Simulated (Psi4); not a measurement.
**CH4OSi (SMILES CO[SiH]) at revPBE/aug-cc-pVDZ**

Aim: the vertical electron affinity of CH4OSi at revPBE/aug-cc-pVDZ, from 2 runs. 

The results are computed with Psi4 1.11.

2 further runs of the same task are left out: 2 that didn't finish.

## Step 1: The structure to begin with

The species is CH4OSi (7 atoms), meant as a singlet with charge 0. As SMILES, `CO[SiH]`. Geometry: relaxed at PBE0-D4/def2-TZVP. This is one conformer, not always the lowest.

Bond lengths: C1–O2 1.410 Å, O2–Si3 1.639 Å, C1–H4 1.092 Å, C1–H5 1.095 Å, C1–H6 1.092 Å, Si3–H7 1.552 Å. Angles: C1–O2–Si3 130.6°, O2–C1–H4 109.2°, O2–C1–H5 110.9°, O2–C1–H6 109.2°, O2–Si3–H7 97.1°, H4–C1–H5 109.5°, H4–C1–H6 108.5°, H5–C1–H6 109.5°.

## Step 2: Energy and gradient at revPBE/aug-cc-pVDZ

The input, input.json:

```json
{
 "schema_name": "qcschema_input",
 "schema_version": 1,
 "molecule": {
  "schema_name": "qcschema_molecule",
  "schema_version": 2,
  "symbols": ["C", "O", "Si", "H", "H", "H", "H"],
  "geometry": [-0.96829567, 0.91746203, -0.63967229, -0.83752662, -0.84376271, 1.35606747, 1.50592275, -2.62161705, 2.32417416, -2.44984095, 0.34166248, -1.9568114, 0.83866045, 1.03462505, -1.64160508, -1.45376631, 2.77317309, 0.12358809, 3.4803086, -1.73023324, 0.34789858],
  "molecular_charge": 0,
  "molecular_multiplicity": 1,
  "fix_symmetry": "c1",
  "fix_com": true,
  "fix_orientation": true
 },
 "driver": "gradient",
 "model": {
  "method": "revpbe",
  "basis": "aug-cc-pVDZ"
 },
 "keywords": {
  "puream": true,
  "e_convergence": 1e-09,
  "d_convergence": 1e-08,
  "scf_type": "pk",
  "dft_radial_points": 99,
  "dft_spherical_points": 590,
  "scf_properties": ["DIPOLE", "MULLIKEN_CHARGES", "LOWDIN_CHARGES"]
 }
}
```

On the command line:

```bash
$ psi4 --qcschema input.json -n 1 --memory 1600MB
```

stdout:

```text
[...]
  Running in c1 symmetry.
[...]
  Nuclear repulsion =  101.069904561138330
[...]
  Multiplicity = 1
[...]
  Nalpha       = 16
  Nbeta        = 16
[...]
    Number of basis functions: 109
[...]
   @RKS iter   1:  -404.75953113015578   -1.90874e-01   7.70407e-03 ADIIS/DIIS
[...]
   @RKS iter  12:  -405.11255257271404   -8.29914e-12   3.45288e-09 DIIS
[...]
    Orbital Energies [Eh]
    ---------------------
    Doubly Occupied:
       1A    -65.466995     2A    -18.812009     3A     -9.962066
       4A     -5.082331     5A     -3.493061     6A     -3.489040
       7A     -3.482793     8A     -0.953394     9A     -0.640232
      10A     -0.486150    11A     -0.417950    12A     -0.415851
      13A     -0.362864    14A     -0.283348    15A     -0.276736
      16A     -0.200856
[...]
  @RKS Final Energy:  -405.11255257271404
   => Energetics <=
    Nuclear Repulsion Energy =            101.0699045611383298
    One-Electron Energy =                -758.7185976043359688
    Two-Electron Energy =                 288.8156611678701893
    DFT Exchange-Correlation Energy =     -36.2795206973865234
    Empirical Dispersion Energy =           0.0000000000000000
    VV10 Nonlocal Energy =                  0.0000000000000000
    Total Energy =                       -405.1125525727140371
[...]
 Multipole Moments:
 ------------------------------------------------------------------------------------
     Multipole            Electronic (a.u.)      Nuclear  (a.u.)        Total (a.u.)
 ------------------------------------------------------------------------------------
 L = 1.  Multiply by 2.5417464519 to convert [e a0] to [Debye]
 Dipole X            :         -9.0566387            8.9882933           -0.0683454
 Dipole Y            :         35.9825349          -35.5287408            0.4537941
 Dipole Z            :        -36.9197247           36.4220145           -0.4977102
 Magnitude           :                                                    0.6769901
[...]
  Mulliken Charges: (a.u.)
   Center  Symbol    Alpha    Beta     Spin     Total
       1     C     2.47807  2.47807  0.00000  1.04385
       2     O     4.29838  4.29838  0.00000 -0.59675
       3    SI     6.90167  6.90167  0.00000  0.19666
       4     H     0.62003  0.62003  0.00000 -0.24007
       5     H     0.63060  0.63060  0.00000 -0.26121
       6     H     0.61980  0.61980  0.00000 -0.23959
       7     H     0.45145  0.45145  0.00000  0.09711
   Total alpha = 16.00000, Total beta = 16.00000, Total charge = -0.00000
  Lowdin Charges: (a.u.)
[...]
  -Total Gradient:
     Atom            X                  Y                   Z
    ------   -----------------  -----------------  -----------------
       1       -0.000678900752    -0.005258278105     0.006417321674
       2        0.030870019876    -0.011754392506    -0.000876190372
       3       -0.026318149042     0.026291928466    -0.018268749502
       4        0.007234417159     0.002534861349     0.006194706896
       5       -0.007976949153    -0.001105049708     0.005099362844
       6        0.002574370785    -0.008799755582    -0.003509870466
       7       -0.005692908277    -0.001908389890     0.004936717951
[...]
```

The result, in JSON:

```text
{
 "driver": "gradient",
 "model": {
  "method": "revpbe",
  "basis": "aug-cc-pVDZ"
 },
 "success": true,
 "return_result": [-0.0006789007521492661, -0.005258278104543601, 0.006417321673614126, 0.03087001987627344, -0.011754392506429193, -0.0008761903719772535, -0.02631814904162724, 0.02629192846625282, -0.018268749502022008, 0.007234417158516679, 0.002534861349209168, 0.006194706895814597, -0.00797694915285882, -0.001105049707820889, 0.005099362843655281, 0.0025743707853158257, -0.008799755582250907, -0.0035098704658537982, -0.00569290827682184, -0.0019083898897079322, 0.004936717951425931],
 "properties": {
  "calcinfo_nbasis": 109,
  "calcinfo_nmo": 109,
  "calcinfo_nalpha": 16,
  "calcinfo_nbeta": 16,
  "calcinfo_natom": 7,
  "nuclear_repulsion_energy": 101.06990456113833,
  "return_energy": -405.11255257271404,
  "return_gradient": [-0.0006789007521492661, -0.005258278104543601, 0.006417321673614126, 0.03087001987627344, -0.011754392506429193, -0.0008761903719772535, -0.02631814904162724, 0.02629192846625282, -0.018268749502022008, 0.007234417158516679, 0.002534861349209168, 0.006194706895814597, -0.00797694915285882, -0.001105049707820889, 0.005099362843655281, 0.0025743707853158257, -0.008799755582250907, -0.0035098704658537982, -0.00569290827682184, -0.0019083898897079322, 0.004936717951425931],
  "scf_one_electron_energy": -758.718597604336,
  "scf_two_electron_energy": 288.8156611678702,
  "scf_xc_energy": -36.27952069738652,
  "scf_dipole_moment": [-0.06834538094451048, 0.4537940887502998, -0.4977102277568548],
  "scf_total_energy": -405.11255257271404,
  "scf_total_gradient": [-0.0006789007521492661, -0.005258278104543601, 0.006417321673614126, 0.03087001987627344, -0.011754392506429193, -0.0008761903719772535, -0.02631814904162724, 0.02629192846625282, -0.018268749502022008, 0.007234417158516679, 0.002534861349209168, 0.006194706895814597, -0.00797694915285882, -0.001105049707820889, 0.005099362843655281, 0.0025743707853158257, -0.008799755582250907, -0.0035098704658537982, -0.00569290827682184, -0.0019083898897079322, 0.004936717951425931],
  "scf_iterations": 12
 }
}
```

It took 91 s on 1 thread of AMD EPYC, shared host; peak memory 0.66 GiB.

## Step 3: The doublet anion

The input, calc.inp:

```
memory 1.6 GB

molecule m {
  -1 2
  C     -0.96829567     0.91746203    -0.63967229
  O     -0.83752662    -0.84376271     1.35606747
  Si     1.50592275    -2.62161705     2.32417416
  H     -2.44984095     0.34166248    -1.95681140
  H      0.83866045     1.03462505    -1.64160508
  H     -1.45376631     2.77317309     0.12358809
  H      3.48030860    -1.73023324     0.34789858
  units au
  symmetry c1
  no_reorient
  no_com
}

set basis aug-cc-pVDZ
set reference uks
set puream true
set e_convergence 1e-09
set d_convergence 1e-08
set scf_type pk
set dft_radial_points 99
set dft_spherical_points 590
set maxiter 200

energy_value, wavefunction = gradient('revpbe', return_wfn=True)
oeprop(wavefunction, 'QUADRUPOLE', 'WIBERG_LOWDIN_INDICES', 'MULLIKEN_CHARGES')
```

On the command line:

```bash
$ psi4 -n 1 calc.inp calc.out
```

calc.out, cut to the lines that bear on the results:

```text
[...]
  Running in c1 symmetry.
[...]
  Nuclear repulsion =  101.069904561138330
[...]
  Multiplicity = 2
[...]
  Nalpha       = 17
  Nbeta        = 16
[...]
    Number of basis functions: 109
[...]
   @UKS iter   1:  -404.65432111462115   -8.56643e-02   8.30281e-03 DIIS/ADIIS
[...]
   @UKS iter  15:  -405.12388014874176   -5.05906e-12   5.47779e-09 DIIS
[...]
   @S^2 Observed:                7.547766336E-01
[...]
  @UKS Final Energy:  -405.12388014874176
   => Energetics <=
    Nuclear Repulsion Energy =            101.0699045611383298
    One-Electron Energy =                -764.9501422644389095
    Two-Electron Energy =                 295.2130062671323003
    DFT Exchange-Correlation Energy =     -36.4566487125734255
    Empirical Dispersion Energy =           0.0000000000000000
    VV10 Nonlocal Energy =                  0.0000000000000000
    Total Energy =                       -405.1238801487417618
[...]
  -Total Gradient:
     Atom            X                  Y                   Z
    ------   -----------------  -----------------  -----------------
       1       -0.002270834070     0.009618775344    -0.010220069440
       2        0.058041159492    -0.038815535002     0.017922383787
       3       -0.048993964550     0.044849476442    -0.029233499512
       4        0.009481758922     0.002460725301     0.010728479939
       5       -0.009856834232    -0.001488368332     0.006453687815
       6        0.002777731651    -0.013863324791    -0.003233443509
       7       -0.009167361103    -0.002761020838     0.007576108776
[...]
 Multipole Moments:
 ------------------------------------------------------------------------------------
     Multipole            Electronic (a.u.)      Nuclear  (a.u.)        Total (a.u.)
 ------------------------------------------------------------------------------------
[...]
  Mulliken Charges: (a.u.)
   Center  Symbol    Alpha    Beta     Spin     Total
       1     C     2.31726  2.45890 -0.14164  1.22384
       2     O     4.20724  4.29580 -0.08856 -0.50304
       3    SI     7.96801  6.83529  1.13272 -0.80329
       4     H     0.72393  0.63859  0.08534 -0.36252
       5     H     0.65698  0.66742 -0.01045 -0.32440
       6     H     0.72502  0.63828  0.08674 -0.36329
       7     H     0.40157  0.46572 -0.06415  0.13271
   Total alpha = 17.00000, Total beta = 16.00000, Total charge = -1.00000
  Wiberg Bond Indices using Orthogonal Lowdin Orbitals:
[...]
```

It took 2.5 min on 1 thread of AMD EPYC, shared host; peak memory 0.66 GiB.

## Step 4: Results

At revPBE/aug-cc-pVDZ:

| quantity | value |
| --- | --- |
| singlet CH4OSi: total energy | -405.11255 Eh |
| singlet CH4OSi: dipole moment | 1.72 D |
| singlet CH4OSi: HOMO energy | -5.47 eV |
| singlet CH4OSi: LUMO energy | -2.82 eV |
| singlet CH4OSi: HOMO–LUMO gap | 2.64 eV |
| singlet CH4OSi: largest force on an atom | 2.131 eV/Å |
| doublet anion: total energy | -405.12388 Eh |
| doublet anion: HOMO energy (highest over α and β) | 1.91 eV |
| doublet anion: LUMO energy (lowest over α and β) | 2.23 eV |
| doublet anion: ⟨S²⟩ | 0.755 |
| doublet anion: largest force on an atom | 3.732 eV/Å |
| vertical electron affinity (to the doublet anion) | 0.308 eV |

In words: At fixed nuclei the extra electron is bound by 0.31 eV (29.7 kJ/mol). The largest force (singlet CH4OSi) is 2.13 eV/Å: the shape isn't a stationary point for this species at this level. Mulliken charges (singlet CH4OSi) run from -0.60 on O2 to +1.04 on C1; in a basis this large or diffuse they mean little. The HOMO (doublet anion) lies at positive energy, 1.91 eV, as semi-local functionals often give for anions; only total energies tell whether the electron is bound.
